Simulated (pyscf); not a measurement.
PySCF, gas phase, ωB97X-D3(BJ)/def2-SVP geometries. Correlated levels are frozen-core, on RHF or UHF. ΔMP2 is the change of the MP2 total energy from the triple- to the quadruple-zeta basis.

How much does it cost (ΔH, 298 K, CCSD(T)/def2-TZVPP + ΔMP2(QZVPP)) to split `[F][HfH]([Cl])[Cl]` at its F–Hf bond into F• + [Cl–HfH–Cl]•?

F–Hf to F• + [Cl–HfH–Cl]•: 162.4 kcal/mol. The radicals are drawn with the spin at the cut bond; how far it spreads was not checked. The CCSD(T) − MP2 part came from the unnamed code, without density fitting, on the same reference. The frozen core leaves the outer d or s,p core shells of the metals and heavy elements correlated in the MP2 and CC values, and def2-TZVPP describes them poorly, which can shift differences by a few kcal/mol. Left out: the spin-orbit lowering of F. Open-shell species with a d-block atom are single-reference here; other states, and whether the spin sits on metal or ligand, were not checked. Elements past Kr carry the def2 core potentials, without spin-orbit coupling.
